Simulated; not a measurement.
Rock-salt MgSe, treated with r²SCAN+rVV10 (PAW).

Settings: plane-wave cutoff 560 eV, 10×10×10 k mesh, Fermi–Dirac smearing 0.01 eV, scalar-relativistic PAW data made under PBE.

Cell (relaxed at this level):

```xyz
2
Lattice="0.0000 2.7270 2.7270 2.7270 0.0000 2.7270 2.7270 2.7270 0.0000" Properties=species:S:1:pos:R:3 pbc="T T T"
Mg     0.0000     0.0000     0.0000
Se     2.7270     2.7270     2.7270
```

Problem. Give the computed smallest direct gap on the k points sampled, width of the whole s-p valence band, bulk modulus, band gap and pressure derivative B′ of the bulk modulus.

Solution. 
* **smallest direct gap on the k points sampled**: 3.48 eV
* **width of the whole s-p valence band**: 13.39 eV
* **bulk modulus**: 68.0 GPa
* **band gap**: 2.47 eV (indirect)
* **pressure derivative B′ of the bulk modulus**: 4.1

Spin–orbit coupling is not included.

Static lattice: no zero-point or thermal effects.

The program is an electronic-structure code.
